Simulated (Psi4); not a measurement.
# [CHO2]− (formate(1-)) at B3LYP/6-31G(d) (spherical functions)

What is the vertical singlet–triplet gap of [CHO2]− (formate(1-)) at B3LYP/6-31G* (spherical functions)? 

The results are computed with Psi4 1.11.

2 further runs of the same task are left out: 2 set aside as unsound or not needed.

**1. The system as given**

[CHO2]−: 4 atoms, total charge -1, spin state singlet. As SMILES, `O=C[O-]`. The shape is that of a PBE0-D4/def2-TZVPD optimisation.

Bond lengths: O1–C2 1.246 Å, C2–O3 1.246 Å, C2–H4 1.139 Å. Angles: O1–C2–O3 130.4°, O1–C2–H4 114.8°, O3–C2–H4 114.8°.

**2. A single-point energy at B3LYP/6-31G(d) (spherical functions)**

Contents of cho2.in:

```
memory 2200 mb

molecule system {
  -1 1
  O
  C 1 1.24561
  O 2 1.245602 1 130.4445
  H 2 1.1386 3 114.77824 1 179.9988
  units angstrom
  symmetry c1
}

set basis 6-31G*
set reference rks
set puream true
set e_convergence 1e-09
set d_convergence 1e-08
set scf_type pk
set dft_radial_points 99
set dft_spherical_points 590

energy("b3lyp")
print_variables()
```

Run with:

```
$ psi4 -n 1 cho2.in cho2.out
```

cho2.out (excerpt; [...] marks lines left out):

```text
[...]
  Running in c1 symmetry.
[...]
  Nuclear repulsion =   62.760010762168086
[...]
  Multiplicity = 1
[...]
  Nalpha       = 12
  Nbeta        = 12
[...]
    Number of basis functions: 44
[...]
   @RKS iter   1:  -188.91767448871974   -2.82488e-01   1.81374e-02 DIIS/ADIIS
[...]
   @RKS iter  11:  -189.17283445559386    1.70530e-13   1.16707e-09 DIIS
[...]
    Orbital Energies [Eh]
    ---------------------
    Doubly Occupied:
       1A    -18.837677     2A    -18.837655     3A    -10.021141
       4A     -0.773366     5A     -0.690399     6A     -0.297506
       7A     -0.188879     8A     -0.153916     9A     -0.143038
      10A     -0.003118    11A      0.009348    12A      0.012186
[...]
  @RKS Final Energy:  -189.17283445559386
   => Energetics <=
    Nuclear Repulsion Energy =             62.7600107621680863
    One-Electron Energy =                -390.4933361749076539
    Two-Electron Energy =                 157.3883034276565240
    DFT Exchange-Correlation Energy =     -18.8278124705107821
    Empirical Dispersion Energy =           0.0000000000000000
    VV10 Nonlocal Energy =                  0.0000000000000000
    Total Energy =                       -189.1728344555938577
[...]
 Multipole Moments:
 ------------------------------------------------------------------------------------
     Multipole            Electronic (a.u.)      Nuclear  (a.u.)        Total (a.u.)
 ------------------------------------------------------------------------------------
 L = 1.  Multiply by 2.5417464519 to convert [e a0] to [Debye]
 Dipole X            :          0.0000214           -0.0000198            0.0000015
 Dipole Y            :         -0.9888604            1.2617843            0.2729239
 Dipole Z            :         -0.4564246            0.5824245            0.1259999
 Magnitude           :                                                    0.3006051
[...]
```

It took 5.7 s on 1 thread of Intel Xeon Platinum 8488C (Sapphire Rapids), shared host; peak memory 0.49 GiB.

**3. The triplet, same level**

Contents of calc.dat:

```
memory 2200 MB

molecule mol {
  -1 3
  O     -1.183780     0.021190     0.418310
  C     -0.008510    -0.020630     0.007780
  O      0.790720    -0.973690    -0.058790
  H      0.401570     0.973130    -0.367300
  symmetry c1
}

set {
  basis                6-31G*
  reference            uks
  puream               true
  e_convergence        1e-09
  d_convergence        1e-08
  scf_type             pk
  dft_radial_points    99
  dft_spherical_points 590
  maxiter              100
}

e_tot, wfn = energy("b3lyp", return_wfn=True)
oeprop(wfn, "MAYER_INDICES", "WIBERG_LOWDIN_INDICES", "LOWDIN_CHARGES", title="B3LYP")
```

Run with:

```
$ psi4 -i calc.dat -o calc.out -n 1
```

calc.out (excerpt; [...] marks lines left out):

```text
[...]
  Running in c1 symmetry.
[...]
  Nuclear repulsion =   62.760027848885883
[...]
  Multiplicity = 3
[...]
  Nalpha       = 13
  Nbeta        = 11
[...]
    Number of basis functions: 44
[...]
   @UKS iter   1:  -188.73075046409923   -9.55630e-02   1.61489e-02 ADIIS/DIIS
[...]
   @UKS iter  16:  -188.95884766960248   -1.02318e-12   6.35498e-09 DIIS
[...]
   @S^2 Observed:                2.006312025E+00
[...]
    Orbital Energies [Eh]
    ---------------------
    Alpha Occupied:
       1A    -18.851392     2A    -18.851372     3A     -9.946010
       4A     -0.782782     5A     -0.706297     6A     -0.313835
       7A     -0.196940     8A     -0.167709     9A     -0.150893
      10A     -0.029542    11A     -0.029331    12A     -0.023069
      13A      0.229659
    Alpha Virtual:
      14A      0.360550    15A      0.545910    16A      0.553446
      17A      0.778664    18A      0.881653    19A      0.945719
      20A      0.969659    21A      1.057904    22A      1.142997
      23A      1.157300    24A      1.202038    25A      1.268954
[...]
  @UKS Final Energy:  -188.95884766960248
   => Energetics <=
    Nuclear Repulsion Energy =             62.7600278488858834
    One-Electron Energy =                -390.4550282313871321
    Two-Electron Energy =                 157.5795703518455468
    DFT Exchange-Correlation Energy =     -18.8434176389467893
    Empirical Dispersion Energy =           0.0000000000000000
    VV10 Nonlocal Energy =                  0.0000000000000000
    Total Energy =                       -188.9588476696024770
[...]
 Multipole Moments:
 ------------------------------------------------------------------------------------
     Multipole            Electronic (a.u.)      Nuclear  (a.u.)        Total (a.u.)
 ------------------------------------------------------------------------------------
 L = 1.  Multiply by 2.5417464519 to convert [e a0] to [Debye]
 Dipole X            :         -0.3977984            0.5005258            0.1027274
 Dipole Y            :         -0.9638929            1.2129304            0.2490374
 Dipole Z            :          0.3638375           -0.4578112           -0.0939737
 Magnitude           :                                                    0.2853132
[...]
```

Wall time 10 s (1 thread of Intel Xeon Platinum 8488C (Sapphire Rapids), shared host); peak memory 0.49 GiB.

**4. What came out**

Level: B3LYP/6-31G* (spherical functions).

| quantity | value |
| --- | --- |
| singlet: total energy | -189.17283 Eh |
| singlet: HOMO energy | 0.33 eV |
| singlet: LUMO energy | 8.43 eV |
| singlet: HOMO–LUMO gap (to an unbound level, set by the basis) | 8.10 eV |
| triplet: total energy | -188.95885 Eh |
| triplet: HOMO energy (highest over α and β) | 6.25 eV |
| triplet: ⟨S²⟩ | 2.006 |
| vertical energy of the triplet above the singlet | 5.823 eV |

What this shows: At this shape the triplet lies 5.82 eV (562 kJ/mol) above the singlet. For an anion a state so high probably lies above electron detachment. The HOMO (singlet) lies at positive energy, 0.33 eV; only total energies tell whether the electron is bound. The HOMO (triplet) lies at positive energy, 6.25 eV; only total energies tell whether the electron is bound.
